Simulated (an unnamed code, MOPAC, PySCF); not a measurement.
Noncovalent pair: H2O (SMILES O) (first 3 atoms) with C2H4 (SMILES C=C); geometry from B3LYP-D3(BJ)/def2-TZVP, rigid monomers moved along the line of their centres of mass till H3···C5 is 2.83 Å.
(charge 0, multiplicity 1):
```xyz
9

O      0.1368     0.0734    -0.5066
H     -0.6768     0.5221    -0.7576
H      0.1165     0.0402     0.4589
C     -0.3251    -0.5954     3.1854
C      0.3032     0.5720     3.2356
H     -1.4046    -0.6642     3.2472
H      0.2147    -1.5292     3.0843
H      1.3828     0.6412     3.1778
H     -0.2369     1.5053     3.3404
```

Interaction energies are E(AB) − E(A) − E(B) at the monomers' geometry in the complex; basis-set methods are counterpoise corrected. Rows marked so take none.

Cores are frozen in the correlated methods. CBS: X⁻³ extrapolation of the correlation energy, Hartree–Fock from the larger set. Rows in 3-21G, 6-31G* carry no dispersion term and start afresh at each structure (6-31G* with six Cartesian d functions). MP2/6-31G* freezes PySCF's default core. The state that PM6 reach isn't checked.

The values were computed with the unnamed code (Gaussian basis) for Hartree–Fock, density functionals and correlated methods; MOPAC for PM6 (differences of heats of formation); PySCF for 3-21G rows, 6-31G* rows, the dispersion terms. Values without a source in brackets are computed.

```
level                                                     interaction energy (kcal/mol)
--------------------------------------------------------  -----------------------------
PM6                                                                               -1.06
HF/6-31G*                                                                         -1.56
r2SCAN-D4/def2-TZVPPD                                                             -2.37
B3LYP/3-21G (no counterpoise)                                                     -2.85
B3LYP/def2-TZVPPD                                                                 -1.54
MP2/6-31G* (no counterpoise)                                                      -2.81
MP2/aug-cc-pVDZ                                                                   -2.01
SCS-MP2/aug-cc-pVDZ                                                               -1.74
MP2/CBS(aug-cc-pVDZ, aug-cc-pVTZ) + ΔCCSD(T)/aug-cc-pVDZ                              ?
```

What belongs in the gaps?


- MP2/CBS(aug-cc-pVDZ, aug-cc-pVTZ) + ΔCCSD(T)/aug-cc-pVDZ, interaction energy (kcal/mol): -2.15

The unnamed code is a program for electronic structure.
